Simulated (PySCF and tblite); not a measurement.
Values are calculated unless marked as measured or tabulated.
2-chlorothiophene, C₄H₃ClS, numbered as in [Cl:1][c:2]1[cH:3][cH:4][cH:5][s:6]1.

Classical Langevin dynamics with GFN2-xTB (tblite), gas phase: time step 1.5 fs, H mass 4 u, friction 0.005 fs⁻¹, 400 steps to settle and 8000 to sample, one trajectory a temperature from the lowest conformer.

GIAO shieldings at B3LYP/pcSseg-1 (PySCF) on 15 frames a temperature; like atoms are averaged, and of two unlike H on one atom a is the less shielded at the minimum.

Question: How far do thermal motions move the shieldings from their values at the minimum?

Answer: 
```
signal  σ at minimum (ppm)     Δσ, 300 K     Δσ, 500 K     Δσ, 800 K
   Cl1               736.7    -3.9 ± 5.9   -13.4 ± 8.6  -46.9 ± 11.5
    C2                31.4    -2.7 ± 2.3    -3.3 ± 2.1    -7.7 ± 3.2
    C3                50.2    -2.4 ± 1.3    -0.6 ± 1.8    -5.6 ± 1.9
    C4                51.2    -2.4 ± 1.1    -2.9 ± 1.5    -7.9 ± 2.2
    C5                48.6    -2.0 ± 1.5    -6.0 ± 1.7    -7.6 ± 2.1
    S6               230.3    -9.8 ± 7.3   -29.9 ± 9.6  -32.5 ± 14.6
    H3               24.90  -0.37 ± 0.08   0.09 ± 0.13  -0.54 ± 0.23
    H4               24.91  -0.26 ± 0.11  -0.26 ± 0.12  -0.37 ± 0.18
    H5               24.99  -0.14 ± 0.15  -0.54 ± 0.13  -0.42 ± 0.19
```

Errors are standard errors over frames. Zero-point motion is missing, and a reference compound would move too.

Question: What do the single frames at 500 K give for C5?

Answer: 
```
t (fs)  V above the minimum, tight binding (kcal/mol)  E above it, DFT (kcal/mol)  torsions (°)  σ (ppm)
   999                                            8.5                         9.0          none     42.2
  1800                                            8.8                        10.9          none     48.8
  2600                                            4.8                         4.4          none     38.9
  3399                                           15.6                        19.0          none     48.9
  4200                                            9.9                        11.7          none     46.0
  5000                                           12.4                        14.2          none     35.2
  5800                                           10.5                        11.0          none     44.9
  6600                                            6.4                         6.5          none     29.7
  7400                                           11.0                         9.9          none     46.0
  8200                                           14.6                        14.1          none     33.9
  9000                                            8.7                         6.4          none     38.9
  9801                                            4.6                         4.9          none     44.2
 10600                                           13.0                        13.2          none     46.5
 11400                                            9.0                         9.2          none     53.9
 12201                                           16.2                        18.7          none     40.9
```

Changes within two standard errors are not significant.

The study took 8.9 min on 1 thread of Intel Xeon Platinum 8488C, shared host (rough), peak memory 0.68 GiB, launched as `OMP_NUM_THREADS=1 python ens_run.py task.json out`.
